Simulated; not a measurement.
Input file for the program: R-BLYP/def2-TZVPPD on H2O (SMILES O) with ghost functions. Files ending in .json are basis or fitting sets from the Basis Set Exchange.

Input:
```yaml
crystal:
  periodic: [false, false, false]
  atoms:
    - {symbol: O, position_ang: [0.34622330, 0.03161449, -0.11398864]}
    - {symbol: H, position_ang: [-0.02326593, 0.55664892, 0.60845326]}
    - {symbol: H, position_ang: [-0.32053056, 0.05273740, -0.80785887]}
basis:
  gaussian:
    orbitals: def2-TZVPPD.json
    ghost_atoms:
      - {symbol: C, position_ang: [0.01681935, -1.46079453, 2.85770033]}
      - {symbol: Br, position_ang: [-0.86776384, 0.27475873, 3.11970748]}
      - {symbol: H, position_ang: [0.88117955, -1.48064499, 3.51155697]}
      - {symbol: H, position_ang: [0.29923034, -1.51220679, 1.81190581]}
      - {symbol: H, position_ang: [-0.70049634, -2.22837417, 3.12497076]}
hamiltonian:
  xc: {name: BLYP}
scf: {lower_state_search: off}
```

Output:

```
WARN dft: RAYON_NUM_THREADS=1 ignored (pool sized by the plan → 1); use --threads N
Functional definition: BLYP
these checks for a lower state are left out or cut short: stability, starts, cluster_reference, orbital_swaps, neighbouring_geometries, increment
integrals: 0.12 GiB planned
1028 factors; their error is unknown
mean field: 0.89 GiB planned
mean field evaluation 1: about -2074.1885 eV, gradient 6.3e1 eV
mean field evaluation 2: about -2036.3461 eV, gradient 1.5e2 eV
mean field evaluation 4: about -2080.3800 eV, gradient 1.3e0 eV
mean field evaluation 8: about -2080.3787 eV, gradient 2.3e-1 eV
mean field -2080.37878305 eV, -76.4525101456 hartree, gradient 4.3e-6 eV, S^2 0.000000; 0 other end points of the search recorded, 0 dependent functions left out
reference -2080.37904081 eV, -76.4525196182 hartree; 5, 5 occupied and 214, 214 virtual orbitals, 1028 factors
Total energy: -2080.37904081 eV, -76.4525196182 hartree
Checks for a lower state left out: stability, starts, cluster_reference, orbital_swaps, neighbouring_geometries, increment
```

The run converged.

Cost: roughly 1.0 core-seconds.
